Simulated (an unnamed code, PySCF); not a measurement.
Dimer: HCl (SMILES Cl) (first 2 atoms) with HCl (SMILES Cl); geometry from B3LYP-D3(BJ)/def2-TZVP, rigid monomers moved along the line of their centres of mass till Cl1···H4 is 2.86 Å.
(charge 0, multiplicity 1):
```xyz
4

Cl     0.16152     0.47011     0.07032
H     -0.60972    -0.44580    -0.39279
Cl    -0.77458    -1.12688     3.75247
H     -0.35504    -0.48146     2.71955
```

Interaction energies are E(AB) − E(A) − E(B) at the monomers' geometry in the complex; basis-set methods are counterpoise corrected. Rows marked so take none.

Correlated levels freeze the cores. CBS: X⁻³ extrapolation of the correlation energy, Hartree–Fock from the larger set. Rows in 6-31G* carry no dispersion term and start afresh at each structure (6-31G* with six Cartesian d functions). MP2/6-31G* freezes PySCF's default core.

Programs: unnamed code; PySCF for 6-31G* rows, the dispersion terms. Values without a source in brackets are computed.

| level | interaction energy (meV) |
|---|---|
| HF/6-31G* (no counterpoise) | -43.7 |
| HF/aug-cc-pV(Q+d)Z | -33.2 |
| r2SCAN-D3(BJ)/def2-TZVPPD | -77.1 |
| B3LYP/6-31G* (no counterpoise) | -65.4 |
| B3LYP-D3(BJ)/def2-TZVPPD | -80.6 |
| MP2/6-31G* (no counterpoise) | -70.5 |
| MP2/CBS(aug-cc-pV(T+d)Z, aug-cc-pV(Q+d)Z) | -81.5 |
| CCSD/aug-cc-pV(D+d)Z | ___ |
| MP2/CBS(aug-cc-pV(T+d)Z, aug-cc-pV(Q+d)Z) + ΔCCSD(T)/aug-cc-pV(T+d)Z | ___ |

Q: Complete the blanks.

A: 
- CCSD/aug-cc-pV(D+d)Z, interaction energy (meV): -58.7
- MP2/CBS(aug-cc-pV(T+d)Z, aug-cc-pV(Q+d)Z) + ΔCCSD(T)/aug-cc-pV(T+d)Z, interaction energy (meV): -74.8
